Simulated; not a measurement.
Born–Oppenheimer molecular dynamics of BFH₃N (6 atoms, charge 0, multiplicity 1). It starts from a relaxed structure.

Computed with RKS BHLYP-D4/6-31G.

```json
{
  "ensemble": "NVT, Langevin thermostat",
  "time step": "0.5 fs",
  "steps asked": "250",
  "set temperature": "300 K",
  "friction": "0.02 /fs",
  "seed": "492626"
}
```

First frame:

```xyz
6
Properties=species:S:1:pos:R:3
B -0.029 -0.008 0.088
N -0.006 -0.001 1.475
H -0.833 -0.100 2.026
H 0.843 0.105 1.996
F 1.158 0.135 -0.591
H -1.021 -0.131 -0.539
```

Question: What does the run give?

Answer: The run went to its last step.

```yaml
steps_done: 250
time_covered: 125 fs
mean_temperature_over_the_second_half: 284 K
spread_of_the_potential_energy_over_the_second_half: 11.0 meV per atom
mean_potential_energy_of_the_second_half_above_the_start: 30.2 meV per atom
```

A run of 0.12 ps of so small a system gives no equilibrium averages. Limits of this set-up: no polarisation functions.

Question: What happens to the structure?

Answer: The same pairs are bonded in the first frame and the last. Pairs count as bonded within 1.25 times the sum of covalent radii (0.12 Å more for H–H). Another seed would give other details.

Question: How do temperature and energy run in time?

Answer: 
| time (fs) | T (K) | potential energy less start (eV) |
| --- | --- | --- |
| 0 | 250 | 0.000 |
| 10 | 143 | 0.101 |
| 20 | 156 | 0.084 |
| 30 | 289 | 0.111 |
| 40 | 326 | 0.190 |
| 50 | 334 | 0.180 |
| 60 | 285 | 0.296 |
| 70 | 356 | 0.194 |
| 80 | 343 | 0.114 |
| 90 | 229 | 0.206 |
| 100 | 235 | 0.216 |
| 110 | 364 | 0.119 |
| 120 | 276 | 0.131 |

Run time: 3.2 min on 1 thread of Arm Neoverse V1, on a shared host, peak memory 0.079 GiB.
